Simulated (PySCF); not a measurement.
**One shape, several levels: BNH2Cl (SMILES N[B]Cl)**

Wanted: a comparison of 5 runs (UHF/STO-3G, UB3LYP/6-31G*, UPBE0/def2-SVP, UPBE/def2-TZVP, UPBE/cc-pVTZ) of BNH2Cl. 

The results are computed with PySCF 2.14.0.

## Step 1: Starting point

BNH2Cl: 5 atoms, total charge 0, spin state doublet. As SMILES, `N[B]Cl`. Geometry: relaxed at PBE0-D4/def2-TZVP. This is one conformer, not always the lowest.

Bond lengths: N1–B2 1.376 Å, B2–Cl3 1.746 Å, N1–H4 1.005 Å, N1–H5 1.010 Å. Angles: N1–B2–Cl3 124.3°, B2–N1–H4 122.3°, B2–N1–H5 123.4°, H4–N1–H5 114.3°.

## Step 2: Energy and forces at UHF/STO-3G (run 1)

Input file run.py:

```python
import pyscf.grad
from pyscf import gto, scf

mol = gto.M(
    atom='''
N     -0.334000     0.412100    -0.256700
B     -0.098400    -0.544600     0.704400
Cl     1.343200    -1.526200     0.784600
H     -1.176700     0.959900    -0.273100
H      0.315800     0.625100    -1.000600
''',
    verbose=3,
    basis='sto-3g',
    max_memory=1860,
    spin=1,
)

myscf = scf.UHF(mol)
myscf.conv_tol = 1e-10
myscf.kernel()
if not myscf.converged:
    myscf = myscf.newton().run(myscf.mo_coeff, myscf.mo_occ)

e_final = myscf.e_tot
print('E(%s) = %.9f' % ('HF', e_final))
grad = myscf.Gradients().kernel()
myscf.analyze()
```

Run with:

```bash
OMP_NUM_THREADS=1 python run.py
```

The log of the run:

```text
converged SCF energy = -533.866521350493  <S^2> = 0.75871534  2S+1 = 2.0086964
E(HF) = -533.866521350
--------------- UHF gradients ---------------
         x                y                z
0 N    -0.0121381795     0.0189149384    -0.0133595044
1 B     0.0289873262    -0.0183513916    -0.0000209968
2 Cl    -0.0237991891     0.0141270460     0.0011391493
3 H     0.0116906921    -0.0093587041     0.0023099619
4 H    -0.0047406496    -0.0053318887     0.0099313901
----------------------------------------------
**** MO energy ****
                             alpha | beta                alpha | beta
MO #1   energy= -103.662354800388  | -103.661943163486  occ= 1 | 1
MO #2   energy= -15.3562901572528  | -15.3585424888037  occ= 1 | 1
MO #3   energy= -10.3480757471092  | -10.3474702274161  occ= 1 | 1
MO #4   energy= -7.79192616042601  | -7.79112516402219  occ= 1 | 1
MO #5   energy= -7.78709094657289  | -7.78683746145466  occ= 1 | 1
MO #6   energy= -7.78682595410843  | -7.78547168839643  occ= 1 | 1
MO #7   energy= -7.43751394617604  | -7.40289832066988  occ= 1 | 1
MO #8   energy= -1.12678505175601  | -1.1269231553981   occ= 1 | 1
MO #9   energy= -1.00597424344052  | -0.998109230886972 occ= 1 | 1
MO #10  energy= -0.664141807319598 | -0.647698138691242 occ= 1 | 1
MO #11  energy= -0.652645690314899 | -0.632376217372969 occ= 1 | 1
MO #12  energy= -0.507081589777948 | -0.473174985723009 occ= 1 | 1
MO #13  energy= -0.437213307375583 | -0.435846213066932 occ= 1 | 1
MO #14  energy= -0.412589263904237 | -0.388199574420435 occ= 1 | 1
MO #15  energy= -0.358763644768048 | -0.372424459483839 occ= 1 | 1
MO #16  energy= -0.282500472698505 | 0.288315605331674  occ= 1 | 0
MO #17  energy= 0.296288603842324  | 0.358987511939606  occ= 0 | 0
MO #18  energy= 0.49145716707181   | 0.521641861201998  occ= 0 | 0
MO #19  energy= 0.58986942209595   | 0.600990857567338  occ= 0 | 0
MO #20  energy= 0.765523851531192  | 0.778957021303955  occ= 0 | 0
MO #21  energy= 0.887767139875298  | 0.928729479011559  occ= 0 | 0

To work with the spin densities directly, `use mulliken_meta_spin()` only printing them here.

 ** Mulliken spin pop alpha/beta on meta-lowdin orthogonal AOs **
 ** Mulliken Spin Density (per atom)  **
spin density of  0 N =     -0.08880
spin density of  1 B =      1.02151
spin density of  2 Cl =      0.02452
spin density of  3 H =      0.00928
spin density of  4 H =      0.03348
 ** Mulliken pop alpha/beta on meta-lowdin orthogonal AOs **
 ** Mulliken atomic charges   ( Nelec_alpha | Nelec_beta ) **
charge of  0N =     -0.23958  (     3.57539      3.66419 )
charge of  1B =      0.11661  (     2.95245      1.93094 )
charge of  2Cl =     -0.17116  (     8.59784      8.57332 )
charge of  3H =      0.14760  (     0.43084      0.42156 )
charge of  4H =      0.14654  (     0.44347      0.40999 )
Dipole moment(X, Y, Z, Debye): -1.97998,  2.29343, -1.23557
```

Run time: 0.82 s. Hardware: 1 thread of Arm Neoverse V2, shared host; peak memory 0.12 GiB.

## Step 3: Energy and forces at UB3LYP/6-31G(d) (Cartesian functions) (run 2)

Input file calc.py:

```python
import pyscf.grad
from pyscf import gto, dft

system = gto.M(
    atom='''
N       -0.334000       0.412100      -0.256700
B       -0.098400      -0.544600       0.704400
Cl       1.343200      -1.526200       0.784600
H       -1.176700       0.959900      -0.273100
H        0.315800       0.625100      -1.000600
''',
    spin=1,
    cart=True,
    basis='6-31g*',
    verbose=4,
    max_memory=1860,
)

mf = dft.UKS(system, xc='b3lyp')
mf.conv_tol = 1e-10
mf.grids.level = 5
mf.kernel()
if not mf.converged:
    mf = mf.newton().run(mf.mo_coeff, mf.mo_occ)

energy = mf.e_tot
print(f'total energy: {energy:.8f} hartree')
grad = mf.Gradients().kernel()
mf.analyze()
```

Run with:

```bash
OMP_NUM_THREADS=1 python calc.py
```

The log of the run:

```text
PySCF version 2.14.0

[INPUT] num. atoms = 5
[INPUT] num. electrons = 31
[INPUT] charge = 0
[INPUT] spin (= nelec alpha-beta = 2S) = 1
[INPUT] symmetry False subgroup None
[INPUT] Mole.unit = angstrom
[INPUT] Cartesian GTO integrals (6d 10f)
[INPUT] Symbol           X                Y                Z      unit          X                Y                Z       unit  Magmom
[INPUT]  1 N     -0.334000000000   0.412100000000  -0.256700000000 AA   -0.631168525605   0.778756135933  -0.485092696176 Bohr   0.0
[INPUT]  2 B     -0.098400000000  -0.544600000000   0.704400000000 AA   -0.185949050657  -1.029144847438   1.331123082144 Bohr   0.0
[INPUT]  3 Cl     1.343200000000  -1.526200000000   0.784600000000 AA    2.538280130516  -2.884100011311   1.482679117334 Bohr   0.0
[INPUT]  4 H     -1.176700000000   0.959900000000  -0.273100000000 AA   -2.223640730776   1.813948106970  -0.516084204619 Bohr   0.0
[INPUT]  5 H      0.315800000000   0.625100000000  -1.000600000000 AA    0.596775510138   1.181267800466  -1.890859960240 Bohr   0.0

[... 87 lines left out ...]
total energy: -541.01123727 hartree
[... 14 lines left out ...]
Nuclear Repulsion Energy =              77.618076135163804
[... 1 line left out ...]
Two-electron Energy =                  279.534162048076496
[... 1 line left out ...]
DFT Exchange-Correlation Energy =      -40.004907286385361
[... 4 lines left out ...]
MO #2   energy= -14.3530721452025  | -14.3527717273841  occ= 1 | 1
[... 2 lines left out ...]
MO #53  energy= 4.29689694883286   | 4.29990026470684   occ= 0 | 0
[... 77 lines left out ...]
Dipole moment(X, Y, Z, Debye): -1.02229,  2.12701, -1.76061
```

Wall time 14 s (1 thread of Arm Neoverse V2, shared host); peak memory 0.56 GiB.

Run 3 isn't shown in full; the table further down has it.

## Step 4: Energy and forces at UPBE/def2-TZVP (run 4)

Input file calc.py:

```python
# N[B]Cl
import pyscf.grad
from pyscf import gto, dft

mol = gto.M(
    atom='''
N     -0.631169     0.778756    -0.485093
B     -0.185949    -1.029145     1.331123
Cl     2.538280    -2.884100     1.482679
H     -2.223641     1.813948    -0.516084
H      0.596776     1.181268    -1.890860
''',
    charge=0,
    basis='def2-tzvp',
    max_memory=1860,
    spin=1,
    verbose=4,
    unit='bohr',
)

ks = dft.UKS(mol)
ks.xc = 'pbe'
ks.grids.level = 5
ks.conv_tol = 1e-10
ks.kernel()
if not ks.converged:
    ks = ks.newton().run(ks.mo_coeff, ks.mo_occ)

etot = ks.e_tot
print(f'total energy: {etot:.8f} hartree')
grad = ks.Gradients().kernel()
ks.analyze()
```

Run with:

```bash
OMP_NUM_THREADS=1 python calc.py
```

The log of the run:

```text
PySCF version 2.14.0

[INPUT] num. atoms = 5
[INPUT] num. electrons = 31
[INPUT] charge = 0
[INPUT] spin (= nelec alpha-beta = 2S) = 1
[INPUT] symmetry False subgroup None
[INPUT] Mole.unit = bohr
[INPUT] Symbol           X                Y                Z      unit          X                Y                Z       unit  Magmom
[INPUT]  1 N     -0.334000251039   0.412099928067  -0.256700160777 AA   -0.631169000000   0.778756000000  -0.485093000000 Bohr   0.0
[INPUT]  2 B     -0.098399973193  -0.544600080732   0.704399956531 AA   -0.185949000000  -1.029145000000   1.331123000000 Bohr   0.0
[INPUT]  3 Cl     1.343199930934  -1.526199994014   0.784599937910 AA    2.538280000000  -2.884100000000   1.482679000000 Bohr   0.0
[INPUT]  4 H     -1.176700142467   0.959899943394  -0.273099891720 AA   -2.223641000000   1.813948000000  -0.516084000000 Bohr   0.0
[INPUT]  5 H      0.315800259224   0.625100105589  -1.000600021040 AA    0.596776000000   1.181268000000  -1.890860000000 Bohr   0.0

[... 44 lines left out ...]
WARN: HOMO -0.171039622674748 >= LUMO -0.171039622674751
[... 51 lines left out ...]
total energy: -540.76882042 hartree
[... 14 lines left out ...]
Nuclear Repulsion Energy =              77.618075237792453
[... 1 line left out ...]
Two-electron Energy =                  279.747953669064486
[... 1 line left out ...]
DFT Exchange-Correlation Energy =      -39.691226108567420
[... 4 lines left out ...]
MO #2   energy= -14.0035268887568  | -14.003385462732   occ= 1 | 1
[... 2 lines left out ...]
MO #111 energy= 31.4211773536104   | 31.4215296154693   occ= 0 | 0
[... 135 lines left out ...]
Dipole moment(X, Y, Z, Debye): -0.65537,  1.87978, -1.74328
```

It took 40 s on 1 thread of Arm Neoverse V2, shared host; peak memory 1.1 GiB.

## Step 5: Energy and gradient at UPBE/cc-pVTZ (run 5)

Input file input.py:

```python
from pyscf import gto, dft

system = gto.M(
    atom='''
N     -0.631169     0.778756    -0.485093
B     -0.185949    -1.029145     1.331123
Cl     2.538280    -2.884100     1.482679
H     -2.223641     1.813948    -0.516084
H      0.596776     1.181268    -1.890860
''',
    verbose=4,
    charge=0,
    unit='bohr',
    basis='cc-pvtz',
    spin=1,
    max_memory=1860,
)

myscf = dft.UKS(system, xc='pbe')
myscf.conv_tol = 1e-10
myscf.grids.level = 5
myscf.kernel()
if not myscf.converged:
    myscf = myscf.newton().run(myscf.mo_coeff, myscf.mo_occ)

e_tot = myscf.e_tot
print('Final energy', e_tot)
grad = myscf.nuc_grad_method().kernel()
myscf.analyze()
```

Run with:

```bash
OMP_NUM_THREADS=1 python input.py
```

The log of the run:

```text
PySCF version 2.14.0

[INPUT] num. atoms = 5
[INPUT] num. electrons = 31
[INPUT] charge = 0
[INPUT] spin (= nelec alpha-beta = 2S) = 1
[INPUT] symmetry False subgroup None
[INPUT] Mole.unit = bohr
[INPUT] Symbol           X                Y                Z      unit          X                Y                Z       unit  Magmom
[INPUT]  1 N     -0.334000251039   0.412099928067  -0.256700160777 AA   -0.631169000000   0.778756000000  -0.485093000000 Bohr   0.0
[INPUT]  2 B     -0.098399973193  -0.544600080732   0.704399956531 AA   -0.185949000000  -1.029145000000   1.331123000000 Bohr   0.0
[INPUT]  3 Cl     1.343199930934  -1.526199994014   0.784599937910 AA    2.538280000000  -2.884100000000   1.482679000000 Bohr   0.0
[INPUT]  4 H     -1.176700142467   0.959899943394  -0.273099891720 AA   -2.223641000000   1.813948000000  -0.516084000000 Bohr   0.0
[INPUT]  5 H      0.315800259224   0.625100105589  -1.000600021040 AA    0.596776000000   1.181268000000  -1.890860000000 Bohr   0.0

[... 44 lines left out ...]
WARN: HOMO -0.170548256785665 >= LUMO -0.170548256785667
[... 51 lines left out ...]
Final energy -540.7730771410039
[... 14 lines left out ...]
Nuclear Repulsion Energy =              77.618075237792453
[... 1 line left out ...]
Two-electron Energy =                  279.619054641901243
[... 1 line left out ...]
DFT Exchange-Correlation Energy =      -39.660057309432062
[... 4 lines left out ...]
MO #2   energy= -14.0064041690443  | -14.0062841845466  occ= 1 | 1
[... 2 lines left out ...]
MO #122 energy= 12.5160072059501   | 12.5199252359187   occ= 0 | 0
[... 146 lines left out ...]
Dipole moment(X, Y, Z, Debye): -0.69721,  1.93212, -1.77399
```

Run time: 47 s. Hardware: 1 thread of Arm Neoverse V2, shared host; peak memory 1.3 GiB.

## Step 6: The series

```csv
run,level,Cartesian functions,integration grid,energy (Eh),dipole moment (D),HOMO energy (eV),LUMO energy (eV),wall time
1,UHF/STO-3G,no,–,-533.866521,3.27,-7.69,7.85,0.82 s
2,UB3LYP/6-31G* (Cartesian functions),yes,5,-541.011237,2.94,-5.30,-1.17,14 s
3,UPBE0/def2-SVP,no,5,-540.565945,2.82,-5.68,-0.98,14 s
4,UPBE/def2-TZVP,no,5,-540.768820,2.65,-4.60,-2.31,40 s
5,UPBE/cc-pVTZ,no,5,-540.773077,2.71,-4.56,-2.24,47 s
```

## Step 7: What came out

| quantity | value |
| --- | --- |
| run 5: total energy | -540.77308 Eh |
| run 5: dipole moment | 2.71 D |
| run 5: HOMO energy (highest over α and β) | -4.56 eV |
| run 5: LUMO energy (lowest over α and β) | -2.24 eV |
| run 5: ⟨S²⟩ | 0.753 |
| run 5: largest force on an atom | 0.399 eV/Å |

What this shows: The dipole moment (its size) runs from 2.65 D (UPBE/def2-TZVP) to 3.27 D (UHF/STO-3G). The two ends differ in method and basis. Totals of different functionals can't be ranked against each other. In run 1 the basis is minimal, so the values are rough. All runs together took 1.9 min, the longest 47 s.
